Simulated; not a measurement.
`FCCCS` and `CCCF` differ in one atom or group.

PBE0-D4/def2-TZVP geometries, multiplicity 1. Each molecule was computed in one conformer, which needn't be the lowest.

```csv
property,`FCCCS`
LUMO energy (B3LYP/def2-TZVPP) / eV,0.12
size of the dipole moment (ωB97M-V/def2-TZVPP) / D,2.45
"ideal-gas entropy at 298 K and 1 bar (rigid rotor, harmonic PBE0-D4/def2-TZVP) / J/(mol·K)",334
HOMO energy (B3LYP/def2-TZVPP) / eV,-6.71
HOMO energy (ωB97M-V/def2-TZVPP) / eV,-9.19
LUMO energy (ωB97M-V/def2-TZVPP) / eV,2.14
```

Question: What does the change do to each property? (Estimate.)

Answer: The calculation gave: 
```
                                                                                  property  `CCCF`  shift
                                                       LUMO energy (B3LYP/def2-TZVPP) / eV    0.96   0.84
                                        size of the dipole moment (ωB97M-V/def2-TZVPP) / D    1.81  -0.64
ideal-gas entropy at 298 K and 1 bar (rigid rotor, harmonic PBE0-D4/def2-TZVP) / J/(mol·K)     295    -39
                                                       HOMO energy (B3LYP/def2-TZVPP) / eV   -9.05  -2.34
                                                     HOMO energy (ωB97M-V/def2-TZVPP) / eV  -11.65  -2.46
                                                     LUMO energy (ωB97M-V/def2-TZVPP) / eV    2.74   0.60
```

With PBE0 the HOMO falls by 2.31 eV and the LUMO rises by 0.89 eV, so the gap widens by about 3.20 eV. PBE moves the HOMO by -1.91 eV and ωB97M-V by -2.46 eV. The zero-point energy changes by -0.4 kJ/mol with -3 modes. Dipoles are sizes alone; their direction can turn.

B3LYP here is the variant with VWN-RPA as its local correlation; programs differ in this.

Positive LUMOs are unbound, so they and the gaps depend on the basis.

Wall times of runs on species here (11 to 12 atoms): PBE0-D4/def2-TZVPP single point (2 runs), 1.7 to 2.1 s each; wB97M-V/def2-TZVPP single point (2 runs), 4.8 to 7 s each; B97M-V/def2-TZVPP single point (2 runs), 4 to 11 s each; PBE0-D4/def2-TZVP relaxation (2 runs), 10 to 15 s each; PBE0-D4/def2-TZVP vibrational analysis (2 runs), 71 s to 2.9 min each. They ran on 4 threads of Intel Xeon Platinum 8175M or Intel Xeon Platinum 8488C (where recorded). Some hosts were shared, so the times are rough. The program was a development build.
